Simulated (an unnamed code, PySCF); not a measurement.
Wanted: the gas-phase enthalpy of formation of C=C([SiH3])COC [3-methoxyprop-1-en-2-ylsilane] at 298 K. Reaction (SMILES): C=C([SiH3])COC [3-methoxyprop-1-en-2-ylsilane] + 3 C (CH4) + O (H2O) → C=C (C2H4) + CC (C2H6) + 2 CO (CH4O) + C[SiH3] [methylsilane]; bond separation energy.

Each molecule is optimised on its own at B3LYP-D3(BJ)/def2-TZVP (unnamed code), one conformer each, not searched for the lowest. Valence correlation only, unless marked. UHF or UKS for open shells. Spin-orbit coupling is left out. No relativistic terms. CBS(X,Y): correlation extrapolated as X^-3; Hartree-Fock from the larger set. The bracket is a focal-point correction in the basis named. Thermal terms are rigid-rotor harmonic-oscillator values from B3LYP-D3(BJ) frequencies (PySCF) at 298.15 K and 1 atm. 1 Eh = 627.5095 kcal/mol. PBE is always shown; the other two functionals were drawn at random. The atomisation route leaves out scalar relativity and anharmonic zero-point terms, the atoms' spin-orbit terms, and in the frozen-core level the core correlation. Atomic data: G2/97 table in ASE, which holds older values for B and Si.

Tabulated enthalpies of formation of the partners: C (CH4) -17.8 kcal/mol, ATcT 1.112; C=C (C2H4) 12.6 kcal/mol, ATcT 1.112; CC (C2H6) -20.0 kcal/mol, ATcT 1.112; CO (CH4O) -48.0 kcal/mol, ATcT 1.112; C[SiH3] -7.0 kcal/mol, G2/97 table; O (H2O) -57.8 kcal/mol, ATcT 1.112. G2/97 and CRC values are older and not checked against later work.

```
level                                                                   computed ΔH of the reaction (kcal/mol)  ΔHf by atomisation and measured atoms (kcal/mol)
----------------------------------------------------------------------  --------------------------------------  ------------------------------------------------
PBE/def2-TZVPD (unnamed code)                                                                                   14.6                                             -32.7
B3LYP-D3(BJ)/def2-TZVPD (unnamed code + dftd3)                                                                  16.1                                             -18.0
wB97X-V/def2-TZVPD (unnamed code)                                                                               15.4                                             -18.8
RI-MP2/CBS(cc-pV(T+d)Z,cc-pV(Q+d)Z)+[CCSD(T)-MP2]/cc-pV(T+d)Z (unnamed code)                                    16.7                                             -17.4
```

### Question
Derive ΔHf from the reaction at each level, and compare how far the levels part by the two routes.

### Answer

The partners sum to 0.8 kcal/mol (products minus other reactants), so ΔHf = (0.8 - ΔH):
- PBE/def2-TZVPD: -13.8
- B3LYP-D3(BJ)/def2-TZVPD: -15.3
- wB97X-V/def2-TZVPD: -14.6
- RI-MP2/CBS(cc-pV(T+d)Z,cc-pV(Q+d)Z)+[CCSD(T)-MP2]/cc-pV(T+d)Z: -15.9
All levels span 2.1 kcal/mol by the reaction and 15.3 by atomisation; without PBE they span 1.3 and 1.4. The target has no sound value in the tables used.
